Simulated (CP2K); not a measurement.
# C2HFS (SMILES FC1=CS1) at PM6

What is the vertical ionisation energy of C2HFS at PM6? 

The calculation is run with CP2K 2026.2.

3 further runs of the same task are left out: 1 that didn't finish, 2 set aside as unsound or not needed.

**1. Starting point**

The species is C2HFS (5 atoms), meant as a singlet with charge 0. As SMILES, `FC1=CS1`. The coordinates come from a GFN2-xTB relaxation.

Bond lengths: F1–C2 1.298 Å, C2–C3 1.283 Å, C2–S4 1.799 Å, C3–S4 1.889 Å, C3–H5 1.058 Å. Angles: F1–C2–C3 148.4°, F1–C2–S4 138.1°, C3–C2–S4 73.5°, C2–C3–S4 65.9°, C2–S4–C3 40.6°, C2–C3–H5 156.5°, S4–C3–H5 137.6°.

**2. Energy and gradient at PM6**

Contents of molecule.pdb:

```
HETATM    1 F    MOL A   1      -0.401  -1.370   1.217  1.00  0.00           F
HETATM    2 C    MOL A   1      -0.242  -0.456   0.309  1.00  0.00           C
HETATM    3 C    MOL A   1       0.466   0.504  -0.164  1.00  0.00           C
HETATM    4 S    MOL A   1      -1.112   0.155  -1.142  1.00  0.00           S
HETATM    5 H    MOL A   1       1.289   1.167  -0.220  1.00  0.00           H
END
```

Contents of qs.inp:

```
&FORCE_EVAL
   METHOD QS
   &DFT
      CHARGE 0
      MULTIPLICITY 1
      &QS
         METHOD PM6
         EPS_DEFAULT 1.0E-10
         &SE
            &COULOMB
               CUTOFF [angstrom] 50
               RC_RANGE [angstrom] 0
            &END COULOMB
            &EXCHANGE
               CUTOFF [angstrom] 50
               RC_RANGE [angstrom] 0
            &END EXCHANGE
         &END SE
      &END QS
      &POISSON
         PERIODIC NONE
         POISSON_SOLVER ANALYTIC
      &END POISSON
      &SCF
         SCF_GUESS ATOMIC
         EPS_SCF 1.0E-06
         MAX_SCF 100
         ADDED_MOS 2
         &DIAGONALIZATION
            ALGORITHM STANDARD
         &END DIAGONALIZATION
         &MIXING
            METHOD DIRECT_P_MIXING
            ALPHA 0.4
         &END MIXING
      &END SCF
      &PRINT
         &MOMENTS
            PERIODIC F
            REFERENCE COM
            MAX_MOMENT 1
         &END MOMENTS
         &MO ON
            ENERGIES T
            OCCUPATION_NUMBERS T
            NDIGITS 6
            &EACH
               QS_SCF 0
            &END EACH
            ADD_LAST NUMERIC
         &END MO
         &HIRSHFELD OFF
         &END HIRSHFELD
      &END PRINT
   &END DFT
   &SUBSYS
      &CELL
         ABC [angstrom] 14.4 14.5 14.4
         PERIODIC NONE
      &END CELL
      &TOPOLOGY
         COORD_FILE_NAME molecule.pdb
         COORD_FILE_FORMAT PDB
         CONN_FILE_FORMAT OFF
         &CENTER_COORDINATES
         &END CENTER_COORDINATES
      &END TOPOLOGY
   &END SUBSYS
   &PRINT
      &FORCES ON
      &END FORCES
   &END PRINT
&END FORCE_EVAL

&GLOBAL
   PROJECT_NAME qs
   RUN_TYPE ENERGY_FORCE
   PRINT_LEVEL MEDIUM
&END GLOBAL
```

Started as:

```console
$ OMP_NUM_THREADS=1 cp2k.psmp qs.inp > qs.out
```

The log of the run:

```text
CP2K| version string:                                       CP2K version 2026.2
[...]
 GLOBAL| Method name                                                        CP2K
[...]
 GLOBAL| Run type                                                   ENERGY_FORCE
[...]
                             - Atoms:                                          5
[...]
                             - Spherical basis functions:                     22
[...]
 Number of electrons:                                                         22
[...]
     1 P_Mix/Diag. 0.40E+00    0.0     0.66753767       -29.0844911437 -2.91E+01
[...]
    25 DIIS/Diag.  0.34E-06    0.0     0.00000094       -33.1077954892  3.77E-12
  *** SCF run converged in    25 steps ***
  Core-core repulsion energy [eV]:                           1162.16011984395755
  Core Hamiltonian energy [eV]:                             -1452.98717126201018
  Two-electron integral energy [eV]:                        -1220.16376056803733
  Electronic energy [eV]:                                   -2063.06905154602873
  Total energy [eV]:                                         -900.90893170207130
  Atomic reference energy [eV]:                               902.32958441029325
  Heat of formation [kcal/mol]:                                32.76103232612144
[...]
 SE_DIPOLE| Moment [Debye]         -1.03548173      -0.43745126      -0.38289822
 SE_DIPOLE| Derivative [a.u.]       0.00000000       0.00000000       0.00000000
 ENERGY| Total FORCE_EVAL ( QS ) energy [hartree]            -33.107795489241859
 FORCES| Atomic forces [hartree/bohr]
 FORCES|   Atom     x               y               z               |f|
 FORCES|      1 -5.75747197E-04  5.12496813E-03 -6.46725137E-03   8.27176665E-03
 FORCES|      2 -1.23724742E-02 -2.36086166E-02  1.66692137E-02   3.14373597E-02
 FORCES|      3  1.26620367E-02  2.04294972E-02 -1.35253030E-02   2.75794370E-02
 FORCES|      4  3.65592158E-03  5.09738584E-04  2.73822291E-03   4.59602663E-03
 FORCES|      5 -3.36973684E-03 -2.45558728E-03  5.85117680E-04   4.21039167E-03
 FORCES| Sum    -3.88578059E-16  4.99600361E-16  1.17961196E-16
 FORCES| Total atomic force                                       6.43823168E-16
[...]
```

It took 0.47 s on 1 thread of Arm Neoverse N1, shared host; peak memory 0.14 GiB.

**3. The doublet cation, same level**

molecule.pdb is that of step 2.

Contents of gas.inp:

```
&GLOBAL
   PROJECT_NAME gas
   RUN_TYPE ENERGY_FORCE
   PRINT_LEVEL MEDIUM
&END
&FORCE_EVAL
   METHOD QS
   &DFT
      CHARGE 1
      MULTIPLICITY 2
      LSD T
      &QS
         METHOD PM6
         EPS_DEFAULT 1.0E-10
         &SE
            &COULOMB
               CUTOFF [angstrom] 50
               RC_RANGE [angstrom] 0
            &END
            &EXCHANGE
               CUTOFF [angstrom] 50
               RC_RANGE [angstrom] 0
            &END
         &END
      &END
      &POISSON
         PERIODIC NONE
         POISSON_SOLVER ANALYTIC
      &END
      &SCF
         SCF_GUESS ATOMIC
         EPS_SCF 1.0E-06
         MAX_SCF 100
         ADDED_MOS 4
         &DIAGONALIZATION
            ALGORITHM STANDARD
         &END
         &MIXING
            METHOD DIRECT_P_MIXING
            ALPHA 0.4
         &END
      &END
      &PRINT
         &MOMENTS
            PERIODIC F
            REFERENCE COM
            MAX_MOMENT 1
         &END
         &MO ON
            ENERGIES T
            OCCUPATION_NUMBERS T
            NDIGITS 6
            &EACH
               QS_SCF 0
            &END
            ADD_LAST NUMERIC
         &END
         &HIRSHFELD OFF
         &END
      &END
   &END
   &SUBSYS
      &CELL
         ABC [angstrom] 14.4 14.5 14.4
         PERIODIC NONE
      &END
      &TOPOLOGY
         COORD_FILE_NAME molecule.pdb
         COORD_FILE_FORMAT PDB
         CONN_FILE_FORMAT OFF
         &CENTER_COORDINATES
         &END
      &END
   &END
   &PRINT
      &FORCES ON
      &END
   &END
&END
```

Started as:

```console
$ OMP_NUM_THREADS=1 cp2k.psmp -i gas.inp -o gas.out
```

The log of the run:

```text
CP2K| version string:                                       CP2K version 2026.2
[...]
 GLOBAL| Method name                                                        CP2K
[...]
 GLOBAL| Run type                                                   ENERGY_FORCE
[...]
                             - Atoms:                                          5
[...]
                             - Spherical basis functions:                     22
[...]
 Number of electrons:                                                         11
[...]
     1 P_Mix/Diag. 0.40E+00    0.0     0.39744195       -28.6141123462 -2.86E+01
[...]
    35 DIIS/Diag.  0.20E-06    0.0     0.00000093       -32.7847103163  7.33E-12
  *** SCF run converged in    35 steps ***
  Core-core repulsion energy [eV]:                           1162.16011984395755
  Core Hamiltonian energy [eV]:                             -1409.90937462476495
  Two-electron integral energy [eV]:                        -1288.73616452436113
  Electronic energy [eV]:                                   -2054.27745688694586
  Total energy [eV]:                                         -892.11733704298786
  Atomic reference energy [eV]:                               902.32958441029325
  Heat of formation [kcal/mol]:                               235.50003754355686
[...]
 SE_DIPOLE| Moment [Debye]          0.42639107      -2.06602669       2.74596775
 SE_DIPOLE| Derivative [a.u.]       0.00000000       0.00000000       0.00000000
 ENERGY| Total FORCE_EVAL ( QS ) energy [hartree]            -32.784710316309138
 FORCES| Atomic forces [hartree/bohr]
 FORCES|   Atom     x               y               z               |f|
 FORCES|      1 -8.34566926E-04  8.46233823E-03 -1.05488610E-02   1.35493963E-02
 FORCES|      2 -3.19411003E-02 -4.45443639E-02  2.35503126E-02   5.96577863E-02
 FORCES|      3  3.74852557E-03  3.15608472E-02 -3.39220256E-02   4.64848615E-02
 FORCES|      4  2.28442090E-02 -1.80167737E-04  2.02575651E-02   3.05329214E-02
 FORCES|      5  6.18293262E-03  4.70134618E-03  6.63008864E-04   7.79556877E-03
 FORCES| Sum    -3.33066907E-16  8.88178420E-16 -8.46545056E-16
 FORCES| Total atomic force                                       1.27139018E-15
[...]
```

It took 0.55 s on 1 thread of Arm Neoverse N1, shared host; peak memory 0.13 GiB.

**4. Results**

At PM6:

| quantity | value |
| --- | --- |
| singlet C2HFS: total energy | -33.10780 Eh |
| singlet C2HFS: dipole moment | 1.19 D |
| singlet C2HFS: HOMO energy | -9.05 eV |
| singlet C2HFS: LUMO energy | -0.79 eV |
| singlet C2HFS: HOMO–LUMO gap | 8.27 eV |
| singlet C2HFS: heat of formation at this unrelaxed shape | 32.8 kcal/mol |
| singlet C2HFS: largest force on an atom | 1.617 eV/Å |
| doublet cation: total energy | -32.78471 Eh |
| doublet cation: HOMO energy (highest over α and β) | -16.04 eV |
| doublet cation: LUMO energy (lowest over α and β) | -8.50 eV |
| doublet cation: heat of formation at this unrelaxed shape | 235.5 kcal/mol |
| doublet cation: largest force on an atom | 3.068 eV/Å |
| vertical ionisation energy (to the doublet cation) | 8.792 eV |

Removing an electron at fixed nuclei costs 8.79 eV (848 kJ/mol). The largest force (singlet C2HFS) is 1.62 eV/Å: the shape isn't a stationary point for this species at this level.
